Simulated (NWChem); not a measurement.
A series in which one site is exchanged, each optimised at B3LYP/6-31G* with NWChem, gas phase unless a solvent is named. Pople sets run with spherical d functions. This build's default masses of Se (78.918 u) and Br (79.917 u) are each other's, which moves their modes by up to 0.6 %. Shieldings are non-relativistic GIAO values without spin-orbit effects.

A: FC(F)F (CHF3; site = F)
B: FC(F)Br (CHBrF₂; site = Br)
C: ClC(F)F (CHClF2; site = Cl)
D: FCF (CH$_{2}$F$_{2}$; site = H)

Values for A:

```
Property                                                 Value
-------------------------------------------------------  -----
orbital gap (eV), B3LYP/6-31G*                           13.77
static polarisability, B3LYP/def2-SVPD (bohr³)            18.7
13C shift against tetramethylsilane, KT2/pcSseg-1 (ppm)  126.4
```

**Question.** How do these values change for the other members?

**Answer.** 
```tsv
change from A	B	C	D
orbital gap (eV), B3LYP/6-31G*	-6.29	-4.54	-1.67
static polarisability, B3LYP/def2-SVPD (bohr³)	+20.4	+12.8	-1.0
13C shift against tetramethylsilane, KT2/pcSseg-1 (ppm)	+8.8	+4.5	-11.0
```
